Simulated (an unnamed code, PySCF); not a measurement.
The pair A = CH4 (SMILES C) (first 5 atoms), B = C2H4 (SMILES C=C); geometry from B3LYP-D3(BJ)/def2-TZVP.
(charge 0, multiplicity 1):
| atom | x (Å) | y (Å) | z (Å) |
|---|---|---|---|
| C | -0.0239 | 0.0088 | -0.1042 |
| H | -0.3670 | 1.0058 | -0.3776 |
| H | 0.8961 | 0.0877 | 0.4735 |
| H | -0.7879 | -0.4864 | 0.4934 |
| H | 0.1627 | -0.5701 | -1.0077 |
| C | 0.2387 | -0.6317 | 3.7222 |
| C | -0.1983 | 0.6168 | 3.6519 |
| H | 0.4155 | -1.1210 | 4.6725 |
| H | 0.4377 | -1.2153 | 2.8318 |
| H | -0.3744 | 1.1046 | 2.7012 |
| H | -0.3974 | 1.2013 | 4.5420 |

Frozen-core correlation. Rows in 6-31G* carry no dispersion term and start afresh at each structure (6-31G* with six Cartesian d functions). MP2/6-31G* freezes PySCF's default core.

Run with the unnamed code (Gaussian orbitals); PySCF for 6-31G* rows.

Total energies (hartree), monomers frozen at their geometry in the pair:

```json
[
 {"structure": "AB", "B3LYP/6-31G*": "-119.1056694", "MP2/6-31G*": "-118.6181377", "CCSD(T)/aug-cc-pVDZ": "-118.7657076"},
 {"structure": "A in the pair's basis", "B3LYP/6-31G*": "-40.5186079", "MP2/6-31G*": "-40.3328895", "CCSD(T)/aug-cc-pVDZ": "-40.3959715"},
 {"structure": "B in the pair's basis", "B3LYP/6-31G*": "-78.5876686", "MP2/6-31G*": "-78.2852833", "CCSD(T)/aug-cc-pVDZ": "-78.3686619"},
 {"structure": "A", "B3LYP/6-31G*": "-40.5183394", "MP2/6-31G*": "-40.3325501", "CCSD(T)/aug-cc-pVDZ": "-40.3953575"},
 {"structure": "B", "B3LYP/6-31G*": "-78.5873503", "MP2/6-31G*": "-78.2848528", "CCSD(T)/aug-cc-pVDZ": "-78.3681433"}
]
```

### Question
Work out the interaction energy without and with the counterpoise correction, and the superposition error, for each level.

### Answer

E(AB) − E(A) − E(B), times 627.509 kcal/mol, with the monomers in their own basis and then in the pair's basis:
- B3LYP/6-31G*: 0.01 uncorrected, 0.38 corrected; the monomers gain 0.37 kcal/mol from borrowed functions
- MP2/6-31G*: -0.46 uncorrected, 0.02 corrected; the monomers gain 0.48 kcal/mol from borrowed functions
- CCSD(T)/aug-cc-pVDZ: -1.38 uncorrected, -0.67 corrected; the monomers gain 0.71 kcal/mol from borrowed functions

The unnamed code is a program for electronic structure.
